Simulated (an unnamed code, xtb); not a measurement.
Loss of HF: C3H5F → C3H4 + HF

Species: C3H5F `C/C=C/F`, singlet; C3H4 (propyne) `C#CC`, singlet; HF, singlet. 

Shapes, held fixed at every level: PBE0-D4/def2-TZVP. Programs: unnamed code, xtb 6.7.1. The zero-point and thermal change to 298 K, harmonic and unscaled (PBE0-D4/def2-TZVP), is -12.6 kJ/mol.

```tsv
level	kind	ΔH(298 K) (kJ/mol)	less CCSD(T)/CBS estimate
GFN1-xTB	semi-empirical	+162.5	+80.3
PBE-D4/def2-TZVPP	GGA	+112.1	+29.9
r2SCAN-D4/def2-TZVPP	meta-GGA	+112.2	+30.0
B3LYP-D4/def2-TZVPP	global hybrid	+99.0	+16.8
BHLYP-D4/def2-TZVPP	global hybrid	+105.1	+22.9
PBE0-D4/def2-TZVPP	global hybrid	+114.8	+32.6
wB97X-V/def2-TZVPP	range-separated hybrid	+112.0	+29.8
CCSD/def2-TZVPP	coupled cluster or CI	+86.5	+4.3
CCSD(T)/CBS estimate	coupled cluster or CI	+82.2	0.0
```

The highest level, CCSD(T)/CBS estimate, gives ΔH(298 K) = +82.2 kJ/mol; the levels span +82.2 to +162.5. GFN1-xTB strays far from the other rows. The column of differences is taken from that level and isn't an error. No measured value is set beside it here. The CBS estimate extrapolates MP2 from def2-TZVPP and def2-QZVPP and adds CCSD(T) − MP2 in the triple-zeta set, cores frozen.

The unnamed code was a development build.
